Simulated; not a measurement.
In DFT-PBE with PAW potentials, BeCl$_{2}$ in the orthorhombic phase (Ibam; Be on 4a, Cl on 8j) relaxes to a = 6.109 Å, b = 11.156 Å, c = 5.252 Å. Be has 4 nearest neighbours from 2.04 Å (tetrahedral); Cl has 2 nearest neighbours from 2.04 Å (bent). Its formation energy from the elements is -1.44 eV/atom, with no fitted shifts.

The Kohn–Sham gap is 6.23 eV (indirect). Electrons at the band edge weigh 0.52 mₑ (isotropic).

Measured, for comparison: ΔH_f (eV/atom) -1.70 [room temperature; 298 K; as given in McBride, Gordon, Reno, NASA TM-4513 (1993)] against -1.44. The calculation is for a static lattice.

The first step of the workflow began from a Materials Project structure, measured or hypothetical; the Crystallography Open Database files this formula in space group No. 72, but the cells were not matched. Its standing as an ambient phase is unchecked. The cell was relaxed with PBE under the symmetry of its start; whether a distortion lowers the energy is not shown. The volume lies over 15 % above that of the usual cell of this phase: another minimum, or an error of the functional. A crystal of weakly bound chains computed without a dispersion correction: the cell and the soft elastic constants depend strongly on that. The references are the lowest solids computed at this level, not always the standard phases (solids in place of the gases).

Potentials: the later of the program's two PAW sets.
